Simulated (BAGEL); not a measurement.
# C2H3N (SMILES C#CN): PBE0/def2-SVPD (density fitting with qzvpp-jkfit)

What is the energy change on altering one bond length of C2H3N at PBE0/def2-SVPD (density fitting with qzvpp-jkfit)? 

The results are computed with BAGEL 1.2.2.

1 further run of the same task is left out (set aside as unsound or not needed).

## 1. The molecule

C2H3N: 6 atoms, total charge 0, spin state singlet. As SMILES, `C#CN`. The shape is that of a PBE0-D4/def2-TZVP optimisation.

Bond lengths: C1–C2 1.202 Å, C2–N3 1.344 Å, C1–H4 1.063 Å, N3–H5 1.009 Å, N3–H6 1.009 Å. Angles: C1–C2–N3 177.2°, C2–C1–H4 179.7°, C2–N3–H5 115.0°, C2–N3–H6 115.0°, H5–N3–H6 112.2°.

## 2. The energy at PBE0/def2-SVPD (density fitting with qzvpp-jkfit)

File input.json:

```json
{ "bagel" : [

{
  "title" : "molecule",
  "basis" : "def2-svpd.json",
  "df_basis" : "qzvpp-jkfit",
  "angstrom" : true,
  "geometry" : [
    { "atom" : "C", "xyz" : [   -1.168700,   -0.477700,   -0.707000 ] },
    { "atom" : "C", "xyz" : [   -0.183100,   -0.153000,   -0.100700 ] },
    { "atom" : "N", "xyz" : [    0.923600,    0.147300,    0.599600 ] },
    { "atom" : "H", "xyz" : [   -2.040400,   -0.760400,   -1.244800 ] },
    { "atom" : "H", "xyz" : [    1.728200,    0.390500,    0.041600 ] },
    { "atom" : "H", "xyz" : [    0.782500,    0.789200,    1.365100 ] }
  ]
},
{ "title" : "ks", "xc_func" : "pbe0" },
{ "title" : "print", "file" : "orbitals.molden", "orbitals" : true }

]}
```

The basis set def2-SVPD is read from a file made from the Basis Set Exchange's data (not shown).

Started as:

```bash
$ BAGEL_NUM_THREADS=1 BAGEL input.json > input.out
```

The program printed:

```text
* using 1 threads per process

  ===============================================================
  ===============================================================

  *** Geometry ***

  { "atom" : "C", "xyz" : [     -2.208523,     -0.902722,     -1.336036 ] },
  { "atom" : "C", "xyz" : [     -0.346009,     -0.289128,     -0.190295 ] },
  { "atom" : "N", "xyz" : [      1.745351,      0.278357,      1.133080 ] },
  { "atom" : "H", "xyz" : [     -3.855797,     -1.436948,     -2.352331 ] },
  { "atom" : "H", "xyz" : [      3.265825,      0.737938,      0.078613 ] },
  { "atom" : "H", "xyz" : [      1.478711,      1.491372,      2.579665 ] },

  Number of auxiliary basis functions:      281

  Since a DF basis is specified, we compute 2- and 3-index integrals:
    o Being stored without compression. Storage requirement is 0.016 GB

  Number of basis functions:       84
  Number of electrons      :       22

    * METHOD: MOLECULE                             0.08

  *** Kohn-Sham DFT ***

    * Removing 8940 points whose weight is below 1.00e-10
    * Grid points: 80496

  === Nuclear Repulsion ===
    59.6834284718

       - DIIS with orbital gradients will be used.

  === KS iteration (pbe0 / def2-svpd.json) ===
      0       -111.49890406          0.12528849           0.17
      1        -96.55867383          0.15273769           0.17
      2       -104.83705684          0.18695910           0.18
      3       -123.23035174          0.11015774           0.18
      4       -126.85743112          0.10791463           0.18
      5       -132.23220139          0.02652530           0.18
      6       -132.24982578          0.02428348           0.18
      7       -132.43023547          0.00448681           0.18
      8       -132.43525799          0.00226131           0.18
      9       -132.43661400          0.00068336           0.18
     10       -132.43674394          0.00003597           0.18
     11       -132.43674440          0.00000949           0.18
     12       -132.43674442          0.00000193           0.18
     13       -132.43674442          0.00000055           0.18
     14       -132.43674442          0.00000017           0.18
     15       -132.43674442          0.00000004           0.18
     16       -132.43674442          0.00000001           0.18
     17       -132.43674442          0.00000000           0.18
    * SCF iteration converged.

    * Permanent dipole moment:
           (   -0.437218,    -0.527164,    -0.153550) a.u.

    * METHOD: KS                                   3.53

    * METHOD: PRINT                                0.02

  ===============================================================
```

Wall time 3.9 s (1 thread of Arm Neoverse V1, shared host); peak memory 0.32 GiB.

## 3. The distorted shape, same level

File input.json:

```json
{ "bagel" : [

{
  "title" : "molecule",
  "basis" : "def2-svpd.json",
  "df_basis" : "qzvpp-jkfit",
  "angstrom" : "true",
  "geometry" : [
    { "atom" : "C", "xyz" : [   -1.055816,   -0.991239,   -1.319423 ] },
    { "atom" : "C", "xyz" : [   -0.070216,   -0.666539,   -0.713123 ] },
    { "atom" : "N", "xyz" : [    1.036484,   -0.366239,   -0.012823 ] },
    { "atom" : "H", "xyz" : [   -1.927516,   -1.273939,   -1.857223 ] },
    { "atom" : "H", "xyz" : [    1.841084,   -0.123039,   -0.570823 ] },
    { "atom" : "H", "xyz" : [    0.782500,    0.789200,    1.365100 ] }
  ]
},
{ "title" : "ks", "xc_func" : "pbe0" },
{ "title" : "print", "file" : "orbitals.molden", "orbitals" : "true" }

]}
```

The basis set def2-SVPD is read from a file made from the Basis Set Exchange's data (not shown).

Started as:

```bash
$ BAGEL_NUM_THREADS=1 BAGEL input.json > input.out
```

The program printed:

```text
* using 1 threads per process

  ===============================================================
  ===============================================================

  *** Geometry ***

  { "atom" : "C", "xyz" : [     -1.995203,     -1.873170,     -2.493348 ] },
  { "atom" : "C", "xyz" : [     -0.132689,     -1.259576,     -1.347607 ] },
  { "atom" : "N", "xyz" : [      1.958671,     -0.692091,     -0.024232 ] },
  { "atom" : "H", "xyz" : [     -3.642477,     -2.407396,     -3.509643 ] },
  { "atom" : "H", "xyz" : [      3.479145,     -0.232510,     -1.078699 ] },
  { "atom" : "H", "xyz" : [      1.478711,      1.491372,      2.579665 ] },

  Number of auxiliary basis functions:      281

  Since a DF basis is specified, we compute 2- and 3-index integrals:
    o Being stored without compression. Storage requirement is 0.016 GB

  Number of basis functions:       84
  Number of electrons      :       22

    * METHOD: MOLECULE                             0.08

  *** Kohn-Sham DFT ***

    * Removing 8157 points whose weight is below 1.00e-10
    * Grid points: 81279

  === Nuclear Repulsion ===
    57.3717770413

       - DIIS with orbital gradients will be used.

  === KS iteration (pbe0 / def2-svpd.json) ===
      0       -111.17700900          0.11955419           0.18
      1        -97.95632805          0.15185167           0.17
      2       -105.94413537          0.18132160           0.18
      3       -125.93750494          0.08469632           0.18
      4       -131.43132890          0.04690250           0.18
      5       -132.12287358          0.02202196           0.18
      6       -132.24561981          0.01269677           0.18
      7       -132.27014016          0.00819985           0.18
      8       -132.29614732          0.00358416           0.18
      9       -132.29647368          0.00349559           0.18
     10       -132.30075298          0.00020211           0.18
     11       -132.30076680          0.00008362           0.18
     12       -132.30076900          0.00004564           0.18
     13       -132.30076972          0.00002041           0.18
     14       -132.30076987          0.00000342           0.18
     15       -132.30076988          0.00000194           0.18
     16       -132.30076988          0.00000078           0.18
     17       -132.30076988          0.00000028           0.18
     18       -132.30076988          0.00000013           0.18
     19       -132.30076988          0.00000008           0.18
     20       -132.30076988          0.00000003           0.18
     21       -132.30076988          0.00000001           0.18
     22       -132.30076988          0.00000000           0.18
    * SCF iteration converged.

    * Permanent dipole moment:
           (   -0.167907,    -0.411676,     0.039554) a.u.

    * METHOD: KS                                   4.46

    * METHOD: PRINT                                0.02

  ===============================================================
```

Wall time 4.8 s (1 thread of Arm Neoverse V1, shared host); peak memory 0.32 GiB.

## 4. Summary of results

Level: PBE0/def2-SVPD (density fitting with qzvpp-jkfit).

```
                                                         quantity          value
                                        first shape: total energy  -132.43674 Eh
                                       first shape: dipole moment         1.78 D
                                         first shape: HOMO energy       -6.55 eV
                                         first shape: LUMO energy        0.56 eV
                                       first shape: HOMO–LUMO gap        7.12 eV
                                    distorted shape: total energy  -132.30077 Eh
                                   distorted shape: dipole moment         1.13 D
                                     distorted shape: HOMO energy       -6.63 eV
                                     distorted shape: LUMO energy       -3.36 eV
                                   distorted shape: HOMO–LUMO gap        3.26 eV
energy change with the N3–H6 bond stretched from 1.009 to 1.816 Å       3.700 eV
```

**Reading.** One bond (distorted shape) is far stretched, which a spin-restricted single reference describes badly; a broken-symmetry solution may lie lower. With the N3–H6 bond stretched from 1.009 to 1.816 Å the energy rises by 3.70 eV (85 kcal/mol). The first shape isn't relaxed at this level, so the change isn't measured from a minimum. A restricted reference can't describe the breaking bond well at this length.
